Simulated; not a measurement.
Reaction (formal exchange of groups at a C–C bond): `C=C(C)F` + `CCC(CC)CC` → `CCC(CC)C(C)C` + `C=CF`

Calculated with an electronic-structure code (gas phase, PBE0-D4/def2-TZVP geometries, no zero-point term in ΔE). CCSD(T)/CBS is the MP2 limit (def2-TZVPP, def2-QZVPP) plus CCSD(T) − MP2 in def2-TZVPP, frozen cores. Functionals use def2-TZVPP. One conformer a species, not always the lowest.

CCSD(T)/CBS gives +22.8 kJ/mol.

(1) Another level gave +24.5 kJ/mol. Which?
A. HF/def2-TZVPP
B. PBE0/def2-TZVPP
C. CCSD/def2-TZVPP
D. PBE0-D4/def2-TZVPP

Largest T1 diagnostic among the species: 0.012.

Answers

(1) C. CCSD/def2-TZVPP 24.5, PBE0-D4 29.5, HF/def2-TZVPP 40.9, PBE0 35.7 kJ/mol.

In def2-TZVPP, CCSD(T) changes the Hartree–Fock value by −18.7 kJ/mol (the triples alone add −2.3 kJ/mol) and MP2 changes it by −19.9 kJ/mol. The D4 term adds −10.8 kJ/mol with B3LYP and −6.3 kJ/mol with PBE0; it sums over pairs of atoms, weighted by their polarisabilities, and B3LYP, whose exchange is more repulsive, gets the larger term.

B3LYP here is the variant with VWN-RPA as its local correlation; programs differ in this.

CCSD(T)/CBS has its own doubt, a few kJ/mol and more with outer-core shells, so smaller differences from it don't rank the levels.

Wall times of runs on species here (6 to 26 atoms): PBE0-D4/def2-TZVPP single point (4 runs), 1.1 to 10 s each on 2 to 6 threads, plus one NVIDIA H100 GPU for 2 of the runs; PBE0-D4/def2-TZVP vibrational analysis (2 runs), 30 to 53 s each on 2 to 4 threads. The processor was Arm Neoverse V1 (where recorded). Some hosts and some GPUs were shared, and the program was a development build.
